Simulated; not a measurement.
# Nudged elastic band run: CHNaS

The input (input.yaml):

```yaml
crystal:
  periodic: [false, false, false]
  atoms:
    - { symbol: Na, position_ang: [1.216803, -0.138594, 1.489849] }
    - { symbol: C, position_ang: [-0.184952, -0.37819, -0.236066] }
    - { symbol: S, position_ang: [-0.187712, 1.289633, -0.199821] }
    - { symbol: H, position_ang: [-0.844129, -0.772839, -1.053962] }
basis:
  gaussian: { orbitals: def2-SVP }
hamiltonian:
  xc: lda
neb:
  order_check: false
  images: 1
  f_tol: 0.05
  max_iterations: 60
  climbing: true
  final_atoms:
    - { symbol: Na, position_ang: [1.61326056, 0.00906308, 1.97976882] }
    - { symbol: C, position_ang: [0.23631412, -0.51859838, 0.27742255] }
    - { symbol: S, position_ang: [-0.51011158, 0.59039173, -0.61187766] }
    - { symbol: H, position_ang: [-1.3394531, -0.08084643, -1.64531371] }
  initial_path:
    images:
      - { positions_ang: [[1.216803, -0.138594, 1.489849], [-0.184952, -0.37819, -0.236066], [-0.187712, 1.289633, -0.199821], [-0.844129, -0.772839, -1.053962]] }
      - { positions_ang: [[1.44505385, -0.13298714, 1.76981109], [0.01360243, -0.50409411, 0.00532456], [-0.42672776, 0.98738716, -0.5002873], [-1.03191852, -0.35029592, -1.27484834]] }
      - { positions_ang: [[1.61326056, 0.00906308, 1.97976882], [0.23631412, -0.51859838, 0.27742255], [-0.51011158, 0.59039173, -0.61187766], [-1.3394531, -0.08084643, -1.64531371]] }
```

Command:

```bash
$ dft run input.yaml --threads 1 --pin off --max-ram 2048MiB --backend cpu --events-out ev --progress --plain --runs-dir out
```

Output, in part (warnings, iteration lines, the closing report on the highest movable image, with atoms numbered from 0):

```
NEB end point (image 0): max|allowed force component| = 2.094e-3 eV/Å (the criterion of neb.relax_end_points is 1.000e-2)
NEB end point (image 2): max|allowed force component| = 1.768e-2 eV/Å (the criterion of neb.relax_end_points is 1.000e-2)
NEB iter   1: max|band force component| = 3.015e0 eV/Å  barrier→ = 3.8874 eV  barrier← = 1.8147 eV  Δτ_max = 0.1483 Å  (150 SCF iters)
NEB iter   2: max|band force component| = 1.181e0 eV/Å  barrier→ = 3.2129 eV  barrier← = 1.1401 eV  Δτ_max = 0.0833 Å  (38 SCF iters)
NEB iter   3: max|band force component| = 2.177e0 eV/Å  barrier→ = 3.0140 eV  barrier← = 0.9412 eV  CI = image 1  Δτ_max = 0.2000 Å  (30 SCF iters)
NEB iter   4: max|band force component| = 4.787e0 eV/Å  barrier→ = 3.6792 eV  barrier← = 1.6064 eV  CI = image 1  Δτ_max = 0.0997 Å  (35 SCF iters)
NEB iter   5: max|band force component| = 3.552e0 eV/Å  barrier→ = 3.7070 eV  barrier← = 1.6342 eV  CI = image 1  Δτ_max = 0.1958 Å  (38 SCF iters)
NEB iter   6: max|band force component| = 1.214e0 eV/Å  barrier→ = 3.3708 eV  barrier← = 1.2980 eV  CI = image 1  Δτ_max = 0.1332 Å  (37 SCF iters)
NEB iter   7: max|band force component| = 8.211e-1 eV/Å  barrier→ = 3.3466 eV  barrier← = 1.2738 eV  CI = image 1  Δτ_max = 0.0923 Å  (37 SCF iters)
NEB iter   8: max|band force component| = 2.080e-1 eV/Å  barrier→ = 3.3636 eV  barrier← = 1.2908 eV  CI = image 1  Δτ_max = 0.0297 Å  (31 SCF iters)
NEB iter   9: max|band force component| = 1.527e-1 eV/Å  barrier→ = 3.3588 eV  barrier← = 1.2861 eV  CI = image 1  Δτ_max = 0.0091 Å  (31 SCF iters)
NEB iter  10: max|band force component| = 3.218e-2 eV/Å  barrier→ = 3.3576 eV  barrier← = 1.2848 eV  CI = image 1  Δτ_max = 0.0000 Å  (82 SCF iters)
Total energy: -16223.96395101 eV, -596.2196782018 hartree
Atom 0 at     1.543949    -0.312960     1.887042 Å, force     0.005409     0.004473     0.006744 eV/Å
Atom 1 at     0.071088    -0.348983     0.079052 Å, force     0.003458    -0.028358     0.003572 eV/Å
Atom 2 at    -0.646077     0.977230    -0.769833 Å, force    -0.003430     0.042479    -0.003214 eV/Å
Atom 3 at    -0.968950    -0.315276    -1.196261 Å, force    -0.005437    -0.018594    -0.007102 eV/Å
Dipole moment:     0.362605    -0.050527     0.443716 e Å
```

The run converged. Neighbouring images differ by up to 3.4 eV, so the band resolves the path poorly. Another band between the same ends (7 images) ends at a top of the same energy, where a vibrational analysis finds 1 clearly imaginary mode. So few images can step over the top or miss a turn of the path. The orbitals stay closed-shell, which can raise the energy where a bond breaks towards radicals; this wasn't checked here.

Final band (atoms are numbered from 1 in the order of the input):

```
image  path coordinate (Å)  energy (kJ/mol)  C2–H4 (Å)  S3–H4 (Å)
    0                 0.00              0.0       1.12       2.33
    1                 1.16            324.0       1.65       1.40
    2                 2.04            200.0       2.52       1.49
```

The run took 9.6 s on 1 CPU thread of a shared host.
